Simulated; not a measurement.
The input, for the program:

```yaml
crystal:
  periodic: [false, false, false]
  atoms:
    - {symbol: Al, position_ang: [0.000000, 0.022242, 0.647090]}
    - {symbol: N, position_ang: [0.000000, -0.117095, -1.084740]}
    - {symbol: H, position_ang: [0.000000, 1.031812, -2.248026]}
basis:
  gaussian: {orbitals: 6-31G}
magnetization: {spin_polarized: true, initial_magnetization: 1}
hamiltonian: {xc: hf}
output: {orbitals: {seedname: orbitals}}
```

```sh
$ dft run in.yaml --threads 1 --pin off --events-out ev --progress --plain --max-ram 2393MiB
```

The program prints:

```
302 factors; integrals over basis functions are off by at most 2.0e-4 eV
mean field evaluation 1: about -8068.2819 eV, gradient 2.9e1 eV
mean field evaluation 2: about -8068.3097 eV, gradient 3.0e1 eV
mean field evaluation 4: about -8073.6576 eV, gradient 3.0e0 eV
mean field evaluation 8: about -8074.6326 eV, gradient 1.2e0 eV
mean field evaluation 16: about -8074.9457 eV, gradient 2.9e-1 eV
mean field evaluation 32: about -8075.0078 eV, gradient 4.1e-2 eV
mean field evaluation 64: about -8068.2819 eV, gradient 2.9e1 eV
mean field evaluation 96: about -8074.9781 eV, gradient 2.1e-1 eV
mean field evaluation 128: about -8074.9401 eV, gradient 2.6e-1 eV
mean field evaluation 160: about -8075.0073 eV, gradient 5.5e-3 eV
mean field evaluation 192: about -8075.0067 eV, gradient 2.0e-2 eV
mean field evaluation 224: about -8075.0080 eV, gradient 5.9e-3 eV
mean field evaluation 256: about -8074.4876 eV, gradient 6.6e-1 eV
mean field evaluation 288: about -8067.6172 eV, gradient 8.9e0 eV
mean field evaluation 320: about -8074.2142 eV, gradient 2.1e0 eV
mean field evaluation 352: about -8070.5185 eV, gradient 7.3e0 eV
mean field evaluation 384: about -8071.2513 eV, gradient 2.1e0 eV
mean field evaluation 416: about -8071.7663 eV, gradient 4.7e0 eV
mean field evaluation 448: about -8074.4800 eV, gradient 2.3e-4 eV
mean field evaluation 480: about -8069.5102 eV, gradient 8.7e0 eV
mean field evaluation 512: about -8073.4252 eV, gradient 4.2e0 eV
mean field -8075.00822894 eV, -296.7510789762 hartree, gradient 5.8e-6 eV, S^2 1.326295; 13 other end points of the search recorded, 0 dependent functions left out
reference -8075.00822894 eV, -296.7510789762 hartree; 11, 10 occupied and 13, 14 virtual orbitals, 302 factors
Total energy: -8075.00822894 eV, -296.7510789762 hartree
```

Ran on 1 thread of Arm Neoverse V1, shared host: 0.81 s wall, 0.06 GiB peak host memory.
